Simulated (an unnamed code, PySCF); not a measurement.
Species: sum formula Si₂NH₆, charge 0, multiplicity 2. It need not be the lowest isomer of its formula. 
Coordinates optimised at B3LYP-D3(BJ)/def2-TZVP (unnamed code):
```xyz
9

N     -1.7069    -0.6543     0.2502
Si    -0.5854     0.6320     0.0008
Si     1.5395    -0.3187    -0.2346
H     -1.5570    -1.3337     0.9790
H     -2.6900    -0.5175     0.0747
H     -0.5409     1.6696     1.0745
H     -0.9946     1.3340    -1.2392
H      1.7071    -1.5605     0.5686
H      2.6680     0.6032     0.0640
```
Charge 0, spin multiplicity 2.


Wanted: enthalpy of formation at 298 K (from the atomisation energy, B3LYP-D3(BJ)/def2-TZVP harmonic zero-point and thermal terms from PySCF, and the atoms' enthalpies of formation in the G2/97 table, which holds older values for B and Si; no spin-orbit terms, and no core term in the frozen-core levels), in kcal/mol. Correlated levels leave the core frozen unless marked. UHF or UKS for open shells. Spin-orbit coupling is left out. Non-relativistic unless marked X2C. The coupled-cluster limit lacks core correlation, which all-electron functionals hold. CBS marks a two-point X^-3 extrapolation of the correlation energy; Hartree-Fock from the larger set. The bracket is a focal-point correction in the basis named.

| level | program | enthalpy of formation at 298 K (kcal/mol) |
|---|---|---|
| revPBE/def2-TZVPD | unnamed code | 55.2 |
| B3LYP/def2-TZVPD | unnamed code | 37.7 |
| PBE0-D3(BJ)/def2-TZVPD | unnamed code + dftd3 | 38.5 |
| PBE0/def2-TZVPD | unnamed code | 42.4 |
| PBE0/def2-QZVPP | unnamed code | 41.0 |
| BHLYP/def2-TZVPD | unnamed code | 48.0 |
| r2SCANh/def2-TZVPD | unnamed code | 37.6 |
| HSE06/def2-TZVPD | unnamed code | 41.8 |
| LC-wPBE-D3(BJ)/def2-TZVPD | unnamed code + dftd3 | 35.1 |
| PBE-QIDH/def2-TZVPD | unnamed code | 47.1 |
| RPA@PBE/cc-pV(T+d)Z | unnamed code | 72.1 |
| MP2/6-31G | unnamed code | 188.4 |
| MP2/CBS(aug-cc-pV(T+d)Z,aug-cc-pV(Q+d)Z) | unnamed code | 35.5 |
| RI-MP2/aug-cc-pV(T+d)Z | unnamed code | 52.1 |
| SCS-MP2/cc-pV(T+d)Z | unnamed code | 48.7 |
| CCSD/aug-cc-pV(Q+d)Z | unnamed code | 45.6 |
| CCSD/CBS(aug-cc-pV(T+d)Z,aug-cc-pV(Q+d)Z) | unnamed code | 39.8 |
| CCSD(T)/cc-pwCVTZ | unnamed code | 52.1 |
| X2C-CCSD(T)/cc-pVTZ-DK | unnamed code | 58.2 |
| RI-MP2/CBS(aug-cc-pV(T+d)Z,aug-cc-pV(Q+d)Z)+[CCSD(T)-MP2]/aug-cc-pV(Q+d)Z | unnamed code | 32.2 |
| CCSD(T)/CBS(aug-cc-pV(T+d)Z,aug-cc-pV(Q+d)Z) | unnamed code | 32.3 |
